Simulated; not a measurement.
# C₃H₉N: geometry at several levels, part 2 of 2

The task, for C₃H₉N: geometry at several levels.

Gaussian bases.

## Step 5: Relaxation, LDA/def2-SVP

File input.yaml:

```yaml
crystal:
  periodic: [false, false, false]
  atoms:
    - { symbol: C, position_ang: [-1.90834107, 0.01743186, -0.15654947] }
    - { symbol: C, position_ang: [-0.50035707, 0.5265699, 0.13642582] }
    - { symbol: "N", position_ang: [0.49805802, -0.50726682, -0.09094997] }
    - { symbol: C, position_ang: [1.86158933, -0.07046468, 0.14558497] }
    - { symbol: H, position_ang: [-2.67094125, 0.79024055, 0.06632445] }
    - { symbol: H, position_ang: [-2.02007226, -0.25898462, -1.22707689] }
    - { symbol: H, position_ang: [-2.12940599, -0.88469031, 0.44866086] }
    - { symbol: H, position_ang: [-0.4308717, 0.83738206, 1.20405828] }
    - { symbol: H, position_ang: [-0.30809074, 1.46395275, -0.45726187] }
    - { symbol: H, position_ang: [0.40785985, -0.85683478, -1.05347169] }
    - { symbol: H, position_ang: [1.99460935, 0.1815241, 1.22021509] }
    - { symbol: H, position_ang: [2.17783277, 0.83596682, -0.43860616] }
    - { symbol: H, position_ang: [2.57230076, -0.88932684, -0.08814342] }
basis:
  gaussian: { orbitals: def2-SVP }
hamiltonian:
  xc: lda
relax:
  f_tol: 0.004
  max_steps: 150
```

On the command line:

```console
dft run input.yaml --threads 4 --pin off --max-ram 10240MiB --backend cpu --events-out ev --progress --plain --runs-dir out
```

The log of the run:

```text
Warning: RAYON_NUM_THREADS=4 ignored (pool sized by the plan → 4); use --threads N
The last accepted step is kept in <dir> (removed where the run ends without a failure and the disk answers)
Engine: dft, x86_64-unknown-linux-gnu
Functional definition: SPW92
  exchange = slater_x
  correlation = pw_c
1168 factors; their error is unknown
mean field evaluation 1: about -4687.3755 eV, gradient 7.2e1 eV
mean field evaluation 2: about -4662.9459 eV, gradient 1.2e2 eV
mean field evaluation 4: about -4700.5231 eV, gradient 8.8e0 eV
mean field evaluation 8: about -4700.6832 eV, gradient 1.5e-1 eV
mean field evaluation 16: about -4700.6238 eV, gradient 3.2e-4 eV
mean field -4700.62378101 eV, -172.7447377549 hartree, gradient 5.9e-5 eV, S^2 0.000000; 0 other end points of the search recorded, 0 dependent functions left out
the calculation of the forces begins
reference -4700.62381098 eV, -172.7447388562 hartree; 17, 17 occupied and 84, 84 virtual orbitals, 1168 factors
relax step   1: F+E_penalty+E_count = -4700.62378101 eV  Δ(F+E_penalty+E_count) = +0.000e0 eV  max|allowed force component| = 6.721e-1 eV/Å  Δτ_max = 0.0000 Å  (27 SCF iters, accepted)
these checks for a lower state are left out or cut short: starts, cluster_reference, orbital_swaps, neighbouring_geometries, increment
1168 factors; their error is unknown
mean field -4700.64136711 eV, -172.7453840321 hartree, gradient 2.5e-5 eV, S^2 0.000000; 0 other end points of the search recorded, 0 dependent functions left out
the calculation of the forces begins
reference -4700.64139692 eV, -172.7453851277 hartree; 17, 17 occupied and 84, 84 virtual orbitals, 1168 factors
relax step   2: F+E_penalty+E_count = -4700.64136711 eV  Δ(F+E_penalty+E_count) = -1.759e-2 eV  max|allowed force component| = 3.859e-1 eV/Å  Δτ_max = 0.0269 Å  (28 SCF iters, accepted)
these checks for a lower state are left out or cut short: starts, cluster_reference, orbital_swaps, neighbouring_geometries, increment
1168 factors; their error is unknown
mean field evaluation 32: about -4700.6461 eV, gradient 2.4e-5 eV
mean field -4700.64613808 eV, -172.7455593620 hartree, gradient 2.4e-5 eV, S^2 0.000000; 0 other end points of the search recorded, 0 dependent functions left out
the calculation of the forces begins
reference -4700.64616786 eV, -172.7455604563 hartree; 17, 17 occupied and 84, 84 virtual orbitals, 1168 factors
relax step   3: F+E_penalty+E_count = -4700.64613808 eV  Δ(F+E_penalty+E_count) = -4.771e-3 eV  max|allowed force component| = 6.883e-2 eV/Å  Δτ_max = 0.0140 Å  (28 SCF iters, accepted)
these checks for a lower state are left out or cut short: starts, cluster_reference, orbital_swaps, neighbouring_geometries, increment
1168 factors; their error is unknown
mean field -4700.64659889 eV, -172.7455762966 hartree, gradient 2.4e-5 eV, S^2 0.000000; 0 other end points of the search recorded, 0 dependent functions left out
the calculation of the forces begins
reference -4700.64662868 eV, -172.7455773914 hartree; 17, 17 occupied and 84, 84 virtual orbitals, 1168 factors
relax step   4: F+E_penalty+E_count = -4700.64659889 eV  Δ(F+E_penalty+E_count) = -4.608e-4 eV  max|allowed force component| = 4.082e-2 eV/Å  Δτ_max = 0.0079 Å  (29 SCF iters, accepted)
these checks for a lower state are left out or cut short: starts, cluster_reference, orbital_swaps, neighbouring_geometries, increment
1168 factors; their error is unknown
mean field -4700.64673846 eV, -172.7455814256 hartree, gradient 2.4e-5 eV, S^2 0.000000; 0 other end points of the search recorded, 0 dependent functions left out
the calculation of the forces begins
reference -4700.64676827 eV, -172.7455825210 hartree; 17, 17 occupied and 84, 84 virtual orbitals, 1168 factors
relax step   5: F+E_penalty+E_count = -4700.64673846 eV  Δ(F+E_penalty+E_count) = -1.396e-4 eV  max|allowed force component| = 1.126e-2 eV/Å  Δτ_max = 0.0117 Å  (28 SCF iters, accepted)
these checks for a lower state are left out or cut short: starts, cluster_reference, orbital_swaps, neighbouring_geometries, increment
1168 factors; their error is unknown
mean field -4700.64673935 eV, -172.7455814583 hartree, gradient 2.4e-5 eV, S^2 0.000000; 0 other end points of the search recorded, 0 dependent functions left out
the calculation of the forces begins
reference -4700.64676916 eV, -172.7455825539 hartree; 17, 17 occupied and 84, 84 virtual orbitals, 1168 factors
relax step   6: F+E_penalty+E_count = -4700.64673935 eV  Δ(F+E_penalty+E_count) = -8.909e-7 eV  max|allowed force component| = 5.149e-3 eV/Å  Δτ_max = 0.0058 Å  (28 SCF iters, accepted)
these checks for a lower state are left out or cut short: starts, cluster_reference, orbital_swaps, neighbouring_geometries, increment
1168 factors; their error is unknown
mean field -4700.64675539 eV, -172.7455820477 hartree, gradient 2.4e-5 eV, S^2 0.000000; 0 other end points of the search recorded, 0 dependent functions left out
the calculation of the forces begins
reference -4700.64678520 eV, -172.7455831432 hartree; 17, 17 occupied and 84, 84 virtual orbitals, 1168 factors
relax step   7: F+E_penalty+E_count = -4700.64675539 eV  Δ(F+E_penalty+E_count) = -1.604e-5 eV  max|allowed force component| = 1.111e-3 eV/Å  Δτ_max = 0.0029 Å  (29 SCF iters, accepted)
1168 factors; their error is unknown
mean field evaluation 64: about -4687.0085 eV, gradient 7.4e1 eV
mean field -4700.64675539 eV, -172.7455820477 hartree, gradient 3.1e-5 eV, S^2 0.000000; 1 other end points of the search recorded, 0 dependent functions left out
the calculation of the forces begins
reference -4700.64678520 eV, -172.7455831432 hartree; 17, 17 occupied and 84, 84 virtual orbitals, 1168 factors
Total energy: -4700.64678520 eV, -172.7455831432 hartree
Atom 0 at    -1.883059     0.021358    -0.157496 Å, force     0.000262     0.000130    -0.000214 eV/Å
Atom 1 at    -0.492278     0.519873     0.139331 Å, force     0.000175    -0.000180     0.000447 eV/Å
Atom 2 at     0.490157    -0.496753    -0.090117 Å, force    -0.000671    -0.000762    -0.000969 eV/Å
Atom 3 at     1.833867    -0.069130     0.139355 Å, force    -0.000169    -0.000378    -0.000455 eV/Å
Atom 4 at    -2.651923     0.791569     0.059423 Å, force     0.000559     0.000035    -0.000050 eV/Å
Atom 5 at    -1.986811    -0.255780    -1.230958 Å, force     0.000054    -0.000273    -0.000076 eV/Å
Atom 6 at    -2.105511    -0.885141     0.444616 Å, force     0.000016    -0.000104     0.000049 eV/Å
Atom 7 at    -0.422824     0.830902     1.210796 Å, force    -0.000222     0.000005     0.000005 eV/Å
Atom 8 at    -0.292614     1.465552    -0.447766 Å, force    -0.000110     0.000273     0.000191 eV/Å
Atom 9 at     0.379988    -0.886227    -1.036289 Å, force     0.000042     0.000685     0.001111 eV/Å
Atom 10 at     1.975128     0.182750     1.216298 Å, force    -0.000196     0.000412    -0.000018 eV/Å
Atom 11 at     2.145349     0.846905    -0.440083 Å, force     0.000310     0.000222    -0.000085 eV/Å
Atom 12 at     2.554701    -0.880378    -0.097899 Å, force    -0.000049    -0.000066     0.000063 eV/Å
Dipole moment:     0.015481     0.055479    -0.145811 e Å
```

It took 10 s on 4 threads of Intel Xeon at 2.50GHz (Skylake/Cascade Lake), shared host; peak memory 0.14 GiB.

Relaxation path:

```
step  E - E(step 1) (eV)  largest force component (eV/Å)
   1              0.0000                          0.6721
   2             -0.0176                          0.3859
   3             -0.0224                          0.0688
   4             -0.0228                          0.0408
   5             -0.0230                          0.0113
   6             -0.0230                          0.0051
   7             -0.0230                          0.0011
```

Step 1 is the start.

Before: Bond lengths: C1–C2 1.526 Å, C2–N3 1.455 Å, N3–C4 1.451 Å, C1–H5 1.108 Å, C1–H6 1.111 Å, C1–H7 1.109 Å, C2–H8 1.114 Å, C2–H9 1.126 Å, N3–H10 1.028 Å, C4–H11 1.112 Å, C4–H12 1.124 Å, C4–H13 1.109 Å. Angles (14 of 21 angles, heavy atoms first): C1–C2–N3 111.5°, C2–N3–C4 113.9°, C1–C2–H8 109.6°, C1–C2–H9 109.5°, N3–C2–H8 107.8°, N3–C2–H9 113.1°, C2–C1–H5 111.3°, C2–C1–H6 111.1°, C2–C1–H7 110.5°, C2–N3–H10 109.1°, C4–N3–H10 109.7°, N3–C4–H11 109.8°, N3–C4–H12 115.0°, N3–C4–H13 110.2°.

After: Bond lengths: C1–C2 1.507 Å, C2–N3 1.432 Å, N3–C4 1.429 Å, C1–H5 1.110 Å, C1–H6 1.114 Å, C1–H7 1.111 Å, C2–H8 1.118 Å, C2–H9 1.131 Å, N3–H10 1.029 Å, C4–H11 1.115 Å, C4–H12 1.128 Å, C4–H13 1.111 Å. Angles (14 of 21 angles, heavy atoms first): C1–C2–N3 111.5°, C2–N3–C4 114.0°, C1–C2–H8 109.8°, C1–C2–H9 109.7°, N3–C2–H8 108.0°, N3–C2–H9 112.9°, C2–C1–H5 111.8°, C2–C1–H6 111.0°, C2–C1–H7 110.4°, C2–N3–H10 110.0°, C4–N3–H10 111.2°, N3–C4–H11 110.0°, N3–C4–H12 114.9°, N3–C4–H13 110.9°.

## Step 6: Relaxation, PBE-D4/def2-SVP

input.yaml, as its differences from that of step 5:

```diff
@@ -19,3 +19,4 @@
 hamiltonian:
-  xc: lda
+  xc: pbe
+  dispersion: d4
 relax:
```

On the command line:

```console
dft run input.yaml --threads 4 --pin off --max-ram 10240MiB --backend cpu --events-out ev --progress --plain --runs-dir out
```

The log of the run, shortened:

```text
Warning: RAYON_NUM_THREADS=4 ignored (pool sized by the plan → 4); use --threads N
[...]
Functional definition: PBE
[...]
1168 factors; their error is unknown
[...]
mean field -4737.64106601 eV, -174.1050978873 hartree, gradient 9.9e-6 eV, S^2 0.000000; 0 other end points of the search recorded, 0 dependent functions left out
[...]
reference -4737.64109820 eV, -174.1050990705 hartree; 17, 17 occupied and 84, 84 virtual orbitals, 1168 factors
relax step   1: F+E_penalty+E_count = -4737.83260067 eV  Δ(F+E_penalty+E_count) = +0.000e0 eV  max|allowed force component| = 2.959e-2 eV/Å  Δτ_max = 0.0000 Å  (28 SCF iters, accepted)
[...]
relax step   2: F+E_penalty+E_count = -4737.83265063 eV  Δ(F+E_penalty+E_count) = -4.996e-5 eV  max|allowed force component| = 1.729e-2 eV/Å  Δτ_max = 0.0029 Å  (30 SCF iters, accepted)
[...]
Atom 3 at     1.860303    -0.070639     0.146308 Å, force     0.000317    -0.000784     0.000303 eV/Å
Atom 4 at    -2.669553     0.790954     0.063263 Å, force    -0.001520     0.001348    -0.000014 eV/Å
Atom 5 at    -2.018939    -0.263547    -1.225399 Å, force    -0.000068    -0.000526    -0.001370 eV/Å
Atom 6 at    -2.129619    -0.882416     0.452347 Å, force    -0.000187    -0.001003     0.000735 eV/Å
Atom 7 at    -0.429920     0.839480     1.202296 Å, force     0.000021     0.000736     0.001483 eV/Å
Atom 8 at    -0.308556     1.463891    -0.459630 Å, force    -0.000160     0.001836    -0.000616 eV/Å
Atom 9 at     0.407893    -0.857350    -1.053317 Å, force    -0.000139    -0.001265     0.000239 eV/Å
Atom 10 at     1.995504     0.174464     1.222145 Å, force     0.000884     0.000161     0.002078 eV/Å
Atom 11 at     2.175822     0.839615    -0.432306 Å, force     0.000960     0.001832    -0.000513 eV/Å
Atom 12 at     2.570933    -0.887366    -0.093978 Å, force     0.001244    -0.000671    -0.000419 eV/Å
Dipole moment:     0.022146     0.079778    -0.143098 e Å
```

It took 7.4 s on 4 threads of Intel Xeon at 2.50GHz (Skylake/Cascade Lake), shared host; peak memory 0.14 GiB.

The steps of the relaxation:

| step | energy from step 1 (eV) | largest force component (eV/Å) |
| --- | --- | --- |
| 1 | 0.0000 | 0.0296 |
| 2 | 0.0000 | 0.0173 |
| 3 | -0.0001 | 0.0026 |

Step 1 is the start.

Before: Bond lengths: C1–C2 1.526 Å, C2–N3 1.455 Å, N3–C4 1.451 Å, C1–H5 1.108 Å, C1–H6 1.111 Å, C1–H7 1.109 Å, C2–H8 1.114 Å, C2–H9 1.126 Å, N3–H10 1.028 Å, C4–H11 1.112 Å, C4–H12 1.124 Å, C4–H13 1.109 Å. Angles (14 of 21 angles, heavy atoms first): C1–C2–N3 111.5°, C2–N3–C4 113.9°, C1–C2–H8 109.6°, C1–C2–H9 109.5°, N3–C2–H8 107.8°, N3–C2–H9 113.1°, C2–C1–H5 111.3°, C2–C1–H6 111.1°, C2–C1–H7 110.5°, C2–N3–H10 109.1°, C4–N3–H10 109.7°, N3–C4–H11 109.8°, N3–C4–H12 115.0°, N3–C4–H13 110.2°.

After: Bond lengths: C1–C2 1.525 Å, C2–N3 1.454 Å, N3–C4 1.450 Å, C1–H5 1.108 Å, C1–H6 1.111 Å, C1–H7 1.108 Å, C2–H8 1.114 Å, C2–H9 1.126 Å, N3–H10 1.028 Å, C4–H11 1.112 Å, C4–H12 1.124 Å, C4–H13 1.109 Å. Angles (14 of 21 angles, heavy atoms first): C1–C2–N3 111.5°, C2–N3–C4 114.0°, C1–C2–H8 109.6°, C1–C2–H9 109.5°, N3–C2–H8 107.8°, N3–C2–H9 113.1°, C2–C1–H5 111.3°, C2–C1–H6 111.2°, C2–C1–H7 110.6°, C2–N3–H10 109.2°, C4–N3–H10 109.8°, N3–C4–H11 109.8°, N3–C4–H12 115.0°, N3–C4–H13 110.2°.

## Step 7: Geometries side by side

| level | C1–C2 (Å) | C2–N3 (Å) | N3–C4 (Å) | rotational constants (MHz) | dipole (D) | CPU time |
| --- | --- | --- | --- | --- | --- | --- |
| HF/STO-3G | 1.5406 | 1.4881 | 1.4844 | 25645, 3840.8, 3594.7 | 1.31 | 16 s |
| HF/6-31G* | 1.5227 | 1.4496 | 1.4471 | 26637, 3932.6, 3685.9 | 1.07 | 28 s |
| LDA/def2-SVP | 1.5069 | 1.4323 | 1.4287 | 26208, 3984.7, 3731.4 | 0.75 | 31 s |
| PBE-D4/def2-SVP | 1.5249 | 1.4543 | 1.4499 | 25967, 3886.2, 3642.3 | 0.79 | 24 s |

Constants are for the commonest isotopes at the equilibrium geometry; times are CPU times of the relaxations.

## Step 8: Outcome

This closing draws on all 2 parts.

| quantity | value |
| --- | --- |
| C1–C2 at PBE-D4/def2-SVP | 1.525 Å |
| C2–N3 at PBE-D4/def2-SVP | 1.454 Å |
| N3–C4 at PBE-D4/def2-SVP | 1.450 Å |

The C1–C2 distance spreads over 0.034 Å, from LDA/def2-SVP (shortest) to HF/STO-3G.
